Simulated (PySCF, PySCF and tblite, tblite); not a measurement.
# C₅H₁₀: a scan of ring puckering, part 4 of 4

PySCF and tblite. Atoms count from 0. Earlier steps stand in the parts before.

## 20. Couplings, coordinate held at 8.1: B3LYP/6-31G*+pcJ-1

The job: settings as JSON, then the geometry in Å.

```
{"job": {"kind": "j", "xc": "B3LYP", "basis": {"default": "6-31G*", "H": "pcJ-1"}, "nuclei": ["H"], "every": 2, "pop": false}, "charge": 0, "multiplicity": 1}
C     -1.731158     0.505435    -0.145588
C     -0.520228    -0.408393    -0.112952
C      0.405573    -0.275059     1.111571
C      1.610561    -0.099509     0.174653
C      0.657070    -0.018861    -1.027175
H     -2.437389     0.227835     0.634491
H     -2.235161     0.436261    -1.107723
H     -1.432102     1.539511     0.012714
H     -0.838415    -1.440611    -0.273979
H      0.190950     0.610717     1.706957
H      0.443794    -1.139780     1.771182
H      2.262140    -0.970628     0.145904
H      2.219318     0.785101     0.350963
H      0.560195     0.986945    -1.432128
H      0.868062    -0.706577    -1.843750
```

Standard output:

```text
coarse grid: 11632 points
cycle   1  E = -196.5208723594  dE =  4.216e-01  |g| = 4.557e-01  |ddm| = 3.007e+00
cycle   2  E = -196.4926383981  dE =  2.823e-02  |g| = 5.676e-01  |ddm| = 1.016e+00
cycle   3  E = -196.5798855907  dE = -8.725e-02  |g| = 3.976e-02  |ddm| = 5.919e-01
cycle   4  E = -196.5801708752  dE = -2.853e-04  |g| = 1.790e-02  |ddm| = 5.155e-02
cycle   5  E = -196.5802433467  dE = -7.247e-05  |g| = 4.625e-03  |ddm| = 1.685e-02
cycle   6  E = -196.5802485820  dE = -5.235e-06  |g| = 4.465e-04  |ddm| = 4.256e-03
final grid: 109760 points
cycle   7  E = -196.5423838871  dE = -3.986e-05  |g| = 7.331e-03  |ddm| = 2.608e-02
cycle   8  E = -196.5423753443  dE =  8.543e-06  |g| = 9.288e-03  |ddm| = 1.525e-02
cycle   9  E = -196.5423980881  dE = -2.274e-05  |g| = 4.179e-04  |ddm| = 9.020e-03
cycle  10  E = -196.5423981210  dE = -3.293e-08  |g| = 1.865e-04  |ddm| = 5.109e-04
cycle  11  E = -196.5423981293  dE = -8.251e-09  |g| = 2.869e-05  |ddm| = 1.555e-04
cycle  12  E = -196.5423981295  dE = -2.036e-10  |g| = 3.208e-06  |ddm| = 3.132e-05
converged SCF energy = -196.5423981295

Indirect spin-spin couplings (Hz)
  i      j    bonds     total        FC       PSO       DSO        SD
  5 H    6 H    2    -14.064   -13.557     2.196    -2.704         -
  5 H    7 H    2    -13.250   -12.757     2.104    -2.598         -
  5 H    8 H    3      3.747     3.839     0.324    -0.416         -
  5 H    9 H    4     -0.283    -0.382    -0.239     0.338         -
  5 H   10 H    4     -0.447    -0.305     0.242    -0.384         -
  5 H   11 H    5     -0.377     0.028     0.988    -1.393         -
  5 H   12 H    5     -0.396    -0.031     0.869    -1.234         -
  5 H   13 H    4     -0.402     0.071     1.104    -1.576         -
  5 H   14 H    4     -0.398     0.109     1.182    -1.688         -
  6 H    7 H    2    -13.249   -12.756     2.104    -2.597         -
  6 H    8 H    3      3.764     3.855     0.324    -0.416         -
  6 H    9 H    4     -0.403     0.069     1.104    -1.576         -
  6 H   10 H    4     -0.394     0.112     1.181    -1.687         -
  6 H   11 H    5     -0.376     0.029     0.988    -1.393         -
  6 H   12 H    5     -0.394    -0.029     0.869    -1.234         -
  6 H   13 H    4     -0.284    -0.381    -0.235     0.332         -
  6 H   14 H    4     -0.448    -0.306     0.243    -0.385         -
  7 H    8 H    3     12.885    13.824     1.907    -2.846         -
  7 H   10 H    4     -0.668    -0.212     1.014    -1.470         -
  7 H   14 H    4     -0.666    -0.210     1.013    -1.468         -
  8 H    9 H    3      7.199     7.976     1.678    -2.455         -
  8 H   10 H    3     10.147     9.984    -0.030     0.192         -
  8 H   11 H    4     -0.151     0.039     0.360    -0.550         -
  8 H   12 H    4     -2.064    -1.306     1.558    -2.316         -
  8 H   13 H    3      7.204     7.981     1.679    -2.456         -
  8 H   14 H    3     10.150     9.987    -0.030     0.193         -
  9 H   10 H    2    -13.023   -12.627     1.956    -2.351         -
  9 H   11 H    3      8.334     9.135     1.679    -2.480         -
  9 H   12 H    3     11.659    11.553     0.043     0.063         -
  9 H   13 H    4     -0.251    -0.020     0.401    -0.632         -
  9 H   14 H    4     -1.932    -1.153     1.573    -2.353         -
 10 H   11 H    3     11.553    11.459     0.082     0.012         -
 10 H   12 H    3      3.580     4.252     1.436    -2.108         -
 10 H   13 H    4     -1.933    -1.154     1.573    -2.353         -
 10 H   14 H    4      1.430     1.934     1.041    -1.545         -
 11 H   12 H    2    -13.078   -12.641     2.036    -2.473         -
 11 H   13 H    3      8.329     9.130     1.679    -2.480         -
 11 H   14 H    3     11.563    11.468     0.080     0.015         -
 12 H   13 H    3     11.680    11.572     0.039     0.069         -
 12 H   14 H    3      3.573     4.245     1.434    -2.106         -
 13 H   14 H    2    -13.015   -12.619     1.956    -2.352         -
```

Wall time 13 s (1 thread of Arm Neoverse V2, shared host); peak memory 0.79 GiB.

Key values: HOMO -7.87 eV, LUMO 1.38 eV; dipole 0.12 D.

## 21. Couplings, coordinate held at 34.7: B3LYP/6-31G*+pcJ-1

The job: settings as JSON, then the geometry in Å.

```
{"job": {"kind": "j", "xc": "B3LYP", "basis": {"default": "6-31G*", "H": "pcJ-1"}, "nuclei": ["H"], "every": 2, "pop": false}, "charge": 0, "multiplicity": 1}
C     -1.829950     0.299072    -0.181333
C     -0.465534    -0.358237    -0.093557
C      0.448340    -0.020145     1.090698
C      1.598611    -0.369534     0.140148
C      0.712828     0.231157    -0.952260
H     -2.492094    -0.095883     0.587386
H     -2.281970     0.112089    -1.153651
H     -1.746767     1.374970    -0.042012
H     -0.544266    -1.432722    -0.241459
H      0.425213     1.037876     1.329619
H      0.340820    -0.606690     2.004796
H      1.725125    -1.440872     0.025125
H      2.568122     0.097486     0.321386
H      0.709663     1.314709    -0.936229
H      0.831507    -0.131813    -1.972969
```

Standard output:

```text
coarse grid: 11632 points
cycle   1  E = -196.5131158415  dE =  4.574e-01  |g| = 4.516e-01  |ddm| = 2.978e+00
cycle   2  E = -196.4859275674  dE =  2.719e-02  |g| = 5.618e-01  |ddm| = 9.930e-01
cycle   3  E = -196.5710061088  dE = -8.508e-02  |g| = 3.985e-02  |ddm| = 5.745e-01
cycle   4  E = -196.5712812733  dE = -2.752e-04  |g| = 1.955e-02  |ddm| = 5.357e-02
cycle   5  E = -196.5713697584  dE = -8.849e-05  |g| = 4.145e-03  |ddm| = 1.771e-02
cycle   6  E = -196.5713739728  dE = -4.214e-06  |g| = 4.252e-04  |ddm| = 3.973e-03
final grid: 109760 points
cycle   7  E = -196.5335196188  dE = -4.174e-05  |g| = 7.454e-03  |ddm| = 2.577e-02
cycle   8  E = -196.5335108153  dE =  8.803e-06  |g| = 9.445e-03  |ddm| = 1.541e-02
cycle   9  E = -196.5335342531  dE = -2.344e-05  |g| = 4.829e-04  |ddm| = 9.149e-03
cycle  10  E = -196.5335342996  dE = -4.650e-08  |g| = 1.917e-04  |ddm| = 5.851e-04
cycle  11  E = -196.5335343083  dE = -8.719e-09  |g| = 3.107e-05  |ddm| = 1.586e-04
cycle  12  E = -196.5335343085  dE = -2.350e-10  |g| = 5.315e-06  |ddm| = 3.660e-05
converged SCF energy = -196.5335343085

Indirect spin-spin couplings (Hz)
  i      j    bonds     total        FC       PSO       DSO        SD
  5 H    6 H    2    -14.233   -13.730     2.216    -2.718         -
  5 H    7 H    2    -13.559   -13.059     2.123    -2.623         -
  5 H    8 H    3      3.024     3.129     0.334    -0.438         -
  5 H    9 H    4     -0.447    -0.297     0.305    -0.456         -
  5 H   10 H    4     -0.251    -0.239    -0.073     0.060         -
  5 H   11 H    5     -0.317    -0.025     0.768    -1.060         -
  5 H   12 H    5     -0.616    -0.211     1.021    -1.426         -
  5 H   13 H    4     -0.875    -0.427     1.026    -1.474         -
  5 H   14 H    4     -1.107    -0.610     1.128    -1.626         -
  6 H    7 H    2    -13.474   -12.969     2.125    -2.631         -
  6 H    8 H    3      3.070     3.165     0.313    -0.408         -
  6 H    9 H    4     -0.755    -0.299     1.035    -1.490         -
  6 H   10 H    4     -1.066    -0.558     1.144    -1.652         -
  6 H   11 H    5     -0.319    -0.030     0.762    -1.052         -
  6 H   12 H    5     -0.693    -0.287     1.021    -1.428         -
  6 H   13 H    4     -0.429    -0.288     0.290    -0.432         -
  6 H   14 H    4     -0.223    -0.214    -0.074     0.066         -
  7 H    8 H    3     11.690    12.632     1.879    -2.821         -
  7 H    9 H    4      0.161    -0.273    -0.982     1.416         -
  7 H   10 H    4     -0.478    -0.158     0.709    -1.029         -
  7 H   12 H    5     -0.667    -0.369     0.709    -1.007         -
  7 H   13 H    4      0.173    -0.254    -0.962     1.388         -
  7 H   14 H    4     -0.470    -0.154     0.699    -1.015         -
  8 H    9 H    3      9.651    10.589     1.950    -2.888         -
  8 H   10 H    3      5.209     5.238     0.289    -0.318         -
  8 H   11 H    4      0.711     0.167    -1.087     1.632         -
  8 H   12 H    4     -0.486     0.187     1.459    -2.132         -
  8 H   13 H    3      8.095     9.000     1.903    -2.808         -
  8 H   14 H    3      4.616     4.626     0.250    -0.260         -
  9 H   10 H    2     -9.178    -8.762     1.962    -2.378         -
  9 H   11 H    3     10.914    11.866     1.969    -2.921         -
  9 H   12 H    3      5.818     5.892     0.320    -0.395         -
  9 H   13 H    4      0.527     0.011    -1.052     1.568         -
  9 H   14 H    4     -0.290     0.410     1.476    -2.176         -
 10 H   11 H    3      5.604     5.687     0.346    -0.429         -
 10 H   12 H    3     -0.346     0.159     1.065    -1.569         -
 10 H   13 H    4     -0.461     0.235     1.477    -2.173         -
 10 H   14 H    4      8.707     9.387     1.586    -2.265         -
 11 H   12 H    2     -9.390    -8.934     2.044    -2.500         -
 11 H   13 H    3     11.051    12.007     1.971    -2.927         -
 11 H   14 H    3      5.709     5.787     0.341    -0.418         -
 12 H   13 H    3      5.810     5.890     0.343    -0.423         -
 12 H   14 H    3     -0.374     0.147     1.094    -1.616         -
 13 H   14 H    2     -8.464    -8.008     2.006    -2.461         -
```

Run time: 13 s. Hardware: 1 thread of Arm Neoverse V2, shared host; peak memory 0.79 GiB.

Key values: HOMO -7.86 eV, LUMO 1.56 eV; dipole 0.10 D.

## 22. The scan in numbers

The job: settings as JSON, then the geometry in Å.

```
{"job": {"smiles": "CC1CCC1", "charge": 0, "mult": 1, "motion": "ring puckering", "what": "4-membered ring", "atoms": [1, 2, 3, 4], "ring": [1, 2, 3, 4], "study": "scan", "drives": [{"terms": [["t", [1, 2, 3, 4], 1]], "values": [-40, -32, -24, -16, -8, 0, 8, 16, 24, 32, 40]}], "seed": 584, "jobs": [{"kind": "nmr", "xc": "PBE0", "basis": "pcSseg-1", "every": 1}, {"kind": "j", "xc": "B3LYP", "basis": {"default": "6-31G*", "H": "pcJ-1"}, "nuclei": ["H"], "every": 2}], "xc": "PBE0", "basis": "pcSseg-1", "kind": "scan"}, "charge": 0, "multiplicity": 1}
C     -1.746556     0.484128    -0.147503
C     -0.516137    -0.403086    -0.110668
C      0.407971    -0.253767     1.112729
C      1.615657    -0.127850     0.172280
C      0.658037     0.003326    -1.021342
H     -2.449110     0.193015     0.631154
H     -2.246122     0.402646    -1.111035
H     -1.470534     1.524877     0.009894
H     -0.809761    -1.442739    -0.270203
H      0.210362     0.657914     1.673418
H      0.426943    -1.094070     1.803748
H      2.218684    -1.032797     0.133889
H      2.270783     0.722297     0.351552
H      0.568496     1.026041    -1.382829
H      0.856873    -0.651946    -1.866996
```

Standard output:

```text
coordinate    xTB      DFT (kcal/mol)
   -34.10    8.809    7.262
   -28.50    4.277    3.082
   -22.40    1.623    1.027
   -15.50    0.459    0.603
    -7.90    0.174    0.958
     0.10    0.112    1.096
     8.10    0.000    0.627
    15.70    0.099    0.000
    22.70    0.986    0.053
    29.00    3.233    1.686
    34.70    7.254    5.445
```

Shieldings (ppm) of atoms that vary much, hydrogens weighed ten times:

```
coordinate (°)  DFT energy (kcal/mol)     C1     C0     C3     C4     H7
         -34.1                   7.26  151.5  170.4  163.0  152.6  30.20
         -28.5                   3.08  152.9  168.7  163.9  154.9  30.24
         -22.4                   1.03  154.5  166.4  165.7  156.9  30.33
         -15.5                   0.60  156.1  163.7  168.2  158.5  30.44
          -7.9                   0.96  157.5  161.8  170.5  159.2  30.58
           0.1                   1.10  157.8  160.9  171.5  159.0  30.72
           8.1                   0.63  156.8  161.0  170.9  158.0  30.82
          15.7                   0.00  154.7  161.5  169.1  156.4  30.89
          22.7                   0.05  151.8  162.3  166.6  154.5  30.92
          29.0                   1.69  148.6  163.1  164.2  152.4  30.92
          34.7                   5.45  145.2  163.6  162.4  150.2  30.90
```

Couplings (Hz) that vary most:

| coordinate (°) | H12–H14 | H10–H12 | H11–H13 | H9–H11 | H8–H9 | H8–H13 |
| --- | --- | --- | --- | --- | --- | --- |
| -34.1 | 11.5 | 11.4 | -0.3 | -0.2 | -0.1 | -0.1 |
| -22.4 | 10.8 | 10.8 | 0.7 | 0.7 | 0.7 | 0.7 |
| -7.9 | 8.2 | 8.2 | 3.8 | 3.7 | 3.2 | 3.2 |
| 8.1 | 3.6 | 3.6 | 8.3 | 8.3 | 7.2 | 7.2 |
| 22.7 | 0.5 | 0.5 | 10.8 | 10.8 | 9.4 | 9.2 |
| 34.7 | -0.4 | -0.3 | 11.1 | 10.9 | 9.7 | 8.1 |

## 23. Outcome

This closing draws on all 4 parts.

```
                   quantity                        value
energy range along the scan  DFT 7.26, xTB 8.81 kcal/mol
             range of σ(C1)           145.2 to 157.8 ppm
```

**Reading.** The coupling H12–H14 swings from -0.4 to 11.5 Hz along the coordinate. The DFT energy changes by 7.26 kcal/mol over the points computed, against kT of 0.59 kcal/mol at 298 K.
